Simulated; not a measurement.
`C=C1CO1` → `OC1C=C1`  (isomerisation)

Computed with an electronic-structure code on PBE0-D4/def2-TZVP structures; ΔE is electronic, products minus reactants. CCSD(T)/CBS adds triple-zeta CCSD(T) − MP2 to the extrapolated MP2 energy (def2 sets, frozen cores). DFT in def2-TZVPP. B3LYP here is the variant with VWN-RPA as its local correlation; programs differ in this. Each species was taken in one conformer, which may not be the lowest.

Problem. Is it downhill or uphill in electronic energy at CCSD(T)/CBS, and by how much? (An estimate is asked.)

Solution. The program gave: Uphill: ΔE = +0.45 eV.

Problem. What do these levels give: B3LYP-D4, B2PLYP, r2SCAN, r2SCANh, CCSD(T)/def2-SVP, HF/CBS(def2)? (An estimate is asked.)

Solution. The calculation gave: B3LYP-D4 0.59, B2PLYP 0.55, r2SCAN 0.61, r2SCANh 0.58, CCSD(T)/def2-SVP 0.51, HF/CBS(def2) 0.49 eV.

Problem. What do rigid-rotor, harmonic-oscillator terms from PBE0-D4/def2-TZVP frequencies (298.15 K, 1 bar) make of the CCSD(T)/CBS value? (Estimate.)

Solution. Computed: ΔZPE = -0.03 eV, ΔH = +0.43 eV, ΔS = 8 J/(mol·K), ΔG = +0.41 eV.

Largest T1 diagnostic among the species: 0.013.

From PBE to PBE0 (25 % exact exchange), in def2-TZVPP and without D4, ΔE moves by −0.08 eV. At CCSD(T), def2-SVP lies +0.06 eV from the extrapolated value and def2-TZVPP +0.06 eV.

Wall-clock times of runs on species here (8 atoms): PBE0-D4/def2-TZVPP single point (2 runs), 2.2 to 2.3 s each; PBE0-D4/def2-TZVP vibrational analysis (2 runs), 75 s to 1.7 min each. They ran on 2 threads of Arm Neoverse V1 or Intel Xeon Platinum 8375C. The hosts were shared, so the times are rough. The program was a development build.
